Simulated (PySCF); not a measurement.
Gas-phase reaction: 2 (CH3)2SiF2 + 4 SiH3F = 4 SiH2F2 + 2 CH3SiH2 + C2H6

Computed with PySCF (xtb for GFN2) and rigid-rotor harmonic-oscillator thermochemistry at 1 bar. † marks an energy on the PBE0/def2-TZVP geometry and frequencies; other levels use their own. CCSD(T) freezes the core. Open shells (unrestricted): CH3SiH2 (multiplicity 2); the rest are closed-shell singlets. GFN2 has no spin-polarisation term. B3LYP is the form with VWN-RPA correlation. CH3SiH2: computed as isolated molecules; such fragments, hydroxides, amides, oligomers or adducts are transient or little studied in the gas. CCSD(T) isn't extrapolated to the basis-set limit. The harmonic model lacks anharmonicity and excited electronic states, which grow with temperature; levels with a mode under 35 cm⁻¹ are left out. Internal rotation in (CH3)2SiF2, CH3SiH2, C2H6 is treated as a harmonic vibration of one conformer, which makes the entropy rough.

ΔH° and ΔS° at 298 K: B3LYP/def2-TZVP† 360 kJ, 183 J/K; BLYP/def2-TZVP† 345 kJ, 183 J/K; CCSD(T)/def2-SVP† 355 kJ, 183 J/K; GFN2-xTB 301 kJ, 162 J/K; PBE/def2-SVP 362 kJ, 180 J/K; PBE0/def2-QZVP† 363 kJ, 183 J/K.

With the heat capacities included, give log10 K (1 bar) at 500, 1000, 1200, 1400, 2000 K from B3LYP/def2-TZVP†, BLYP/def2-TZVP†, CCSD(T)/def2-SVP†, GFN2-xTB, PBE/def2-SVP, PBE0/def2-QZVP†.


| T (K) | B3LYP/def2-TZVP† | BLYP/def2-TZVP† | CCSD(T)/def2-SVP† | GFN2-xTB | PBE/def2-SVP | PBE0/def2-QZVP† |
|---|---|---|---|---|---|---|
| 500 | -28.2 | -26.6 | -27.7 | -23.1 | -28.5 | -28.5 |
| 1000 | -9.8 | -9.0 | -9.5 | -7.7 | -10.0 | -9.9 |
| 1200 | -6.8 | -6.1 | -6.6 | -5.2 | -7.0 | -6.9 |
| 1400 | -4.7 | -4.1 | -4.5 | -3.5 | -4.9 | -4.8 |
| 2000 | -0.9 | -0.5 | -0.8 | -0.4 | -1.1 | -1.0 |
